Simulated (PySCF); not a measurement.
Several molecules and their computed UV-vis stick spectra, shuffled. Theory: TDDFT CAM-B3LYP/def2-SVPD, vertical, gas phase, core orbitals frozen in the response in PySCF 2.14.0, density-fitted response routines. Geometries: GFN2-xTB; one conformer of each isolated species. Triplets are in the Tamm–Dancoff approximation.

A. `CC` (C2H6)
B. `Cc1nn(C)c(C)p1` (C5H9N2P)
C. `C(CF)C` (C3H7F)
D. `COCCP=C=O` (C4H7O2P)
E. `[SiH2]1[SiH2][SiH2]C(C1)=O` (C2H8OSi3)

Lowest singlet levels (six at most, fewer where fewer were computed) with oscillator strengths:

1. 5.49 eV (f 0.147); 5.86 eV (f 0.001); 5.88 eV (f 0.011); 5.92 eV (f 0.002); 6.27 eV (f 0.024); 6.42 eV (f 0.000); T1 3.74 eV
2. 3.15 eV (f 0.002); 5.07 eV (f 0.034); 5.94 eV (f 0.027); 6.22 eV (f 0.006); 6.43 eV (f 0.212); 6.56 eV (f 0.012); T1 2.81 eV
3. 9.25 eV (f 0.000 summed over 2 states); 9.98 eV (f 0.000); 10.26 eV (f 0.248 summed over 2 states); 10.96 eV (f 0.261); 11.27 eV (f 0.146 summed over 2 states); T1 8.96 eV
4. 9.05 eV (f 0.011); 9.09 eV (f 0.007); 9.38 eV (f 0.004); 9.39 eV (f 0.001); 9.92 eV (f 0.005); 10.07 eV (f 0.028); T1 8.77 eV
5. 3.42 eV (f 0.001); 5.34 eV (f 0.001); 5.52 eV (f 0.011); 5.94 eV (f 0.010); 6.45 eV (f 0.061); 6.60 eV (f 0.107); T1 2.83 eV

Question: Match each spectrum to its molecule.

Answer: 1 = B, 2 = D, 3 = A, 4 = C, 5 = E.
- A: S1 at 9.25 eV, HOMO-1/HOMO→LUMO (98%); Löwdin shares by element: HOMO (one of a set within 0.03 eV) carbon 54%, hydrogen 28% or more (atoms not listed hold the other 18%); LUMO carbon 58%, hydrogen 14% or more (atoms not listed hold the other 28%); HOMO -11.10 and LUMO 1.51 eV; point group D3d, 3 of its 8 listed states under f = 0.0005.
- B: S1 at 5.49 eV, HOMO→LUMO (91%); Löwdin shares by element: HOMO phosphorus 40%, carbon 32% or more, nitrogen 12% or more (atoms not listed hold the other 16%); LUMO carbon 34% or more, phosphorus 33%, nitrogen 14% or more (atoms not listed hold the other 18%); HOMO -7.61 and LUMO 0.81 eV; point group Cs, 1 of its 6 listed states under f = 0.0005.
- C: S1 at 9.05 eV, HOMO-1→LUMO (69%), HOMO-1→LUMO+1 (24%); Löwdin shares by element: HOMO carbon 51%, fluorine 32% (atoms not listed hold the other 17%); LUMO carbon 52%, hydrogen 9% or more (atoms not listed hold the other 39%); HOMO -10.80 and LUMO 1.36 eV; point group Cs.
- D: S1 at 3.15 eV, HOMO→LUMO (97%); Löwdin shares by element: HOMO phosphorus 46%, carbon 32% or more, oxygen 17% or more; LUMO carbon 41% or more, phosphorus 24%, oxygen 20% or more; HOMO -7.31 and LUMO 0.08 eV.
- E: S1 at 3.42 eV, HOMO→LUMO (83%); Löwdin shares by element: HOMO oxygen 48%, carbon 26%, silicon 14% or more; LUMO silicon 26% or more, carbon 21% or more, oxygen 20% (atoms not listed hold the other 32%); HOMO -8.07 and LUMO -0.36 eV.

A slash joins orbitals within 0.01 eV of each other, whose weights are summed (≥ marks a lower bound).

Cost: 5 timed runs behind this (TDDFT CAM-B3LYP/def2-SVPD; inputs of 8 to 17 atoms) took 3.3 to 75 s of wall time each (median 42 s), on one thread of various Arm Neoverse and Intel Xeon processors (where recorded). Some hosts were shared with other jobs.
